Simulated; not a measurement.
H2Si, SMILES `[SiH2]` (charge 0, multiplicity 3).

Cartesian coordinates (Å):
SMILES: [SiH2]
```xyz
3

Si    -0.0018     0.5047     0.0000
H     -1.2775    -0.2570     0.0000
H      1.2793    -0.2477     0.0000
```
Charge 0, spin multiplicity 3. This is the lowest triplet of silylene, whose ground state is a singlet. In a (2e,2o) active space the triplet is a single configuration, so CASSCF equals ROHF.

### Question
Give the CASSCF energy, the corrected energy and the weight of the reference for frozen-core fic-MRCISD+Q@CASSCF(2e,2o)/cc-pVTZ // PBE0-D3(BJ)/def2-TZVP.

### Answer

```json
{
 "CASSCF energy": "-290.0216 Ha",
 "corrected_energy": "-290.1395 Ha",
 "weight_of_the_reference": "0.935"
}
```
